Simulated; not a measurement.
`C/C(C=O)=C\Cl`. The species carries charge 0 and has multiplicity 1.

```xyz
11

C    -0.5875   -1.1943    0.2128
C     0.0535    0.1202   -0.0447
C     0.6825    0.8199    1.0879
O     0.7065    0.3871    2.2117
C     0.1288    0.7593   -1.2145
Cl   -0.5097    0.1863   -2.6889
H    -1.3606   -1.0889    0.9775
H     0.1477   -1.8962    0.6137
H    -1.0282   -1.6121   -0.6905
H     1.1468    1.7976    0.8399
H     0.6202    1.7212   -1.3049
```

Q: Give the diagnostics of a CCSD(T)/def2-TZVPP run (frozen core). (Best estimate.)

A: the program gave: T1 = 0.0134, largest single amplitude 0.030, largest double 0.079, (T) share of the correlation energy 4.5 %, 10 CCSD cycles. The RHF solution is unstable towards an unrestricted one. T1 lies under the customary mark of 0.02 for closed shells.
